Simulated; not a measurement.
System: antifluorite Na2Se. Method: r²SCAN-D4 (plane waves, PAW).

Numerical settings: plane-wave cutoff 560 eV, 8×8×8 k mesh, Fermi–Dirac smearing 0.01 eV, scalar-relativistic PAW data made under PBE.

The direct gap at Γ against volume; x = 100 ln(V/25.793 Å³). One gap is withheld.

```csv
V (Å³/atom),x,gap (eV)
24.245,-6.19,?
24.761,-4.08,2.816
25.277,-2.02,2.751
25.793,0.00,2.689
26.309,1.98,2.630
26.825,3.92,2.574
27.341,5.83,2.519
```

Problem. Fit a straight line to the rows shown, give the volume deformation potential and predict the withheld gap.

Solution. Means of the 6 rows: x̄ = 0.938, ȳ = 2.6632 eV. Σ(x − x̄)(y − ȳ) = -2.0567 and Σ(x − x̄)² = 68.720, so the slope is -0.0299 eV per unit of x, and dE_g/d ln V = -3.0 eV. At x = -6.19: 2.6632 + (-0.0299) × (-6.19 − (0.938)) = 2.876 eV. The run gives 2.883 eV, 0.007 eV above the line, as the curve bends the same way over all rows.

Spin–orbit coupling is not included.
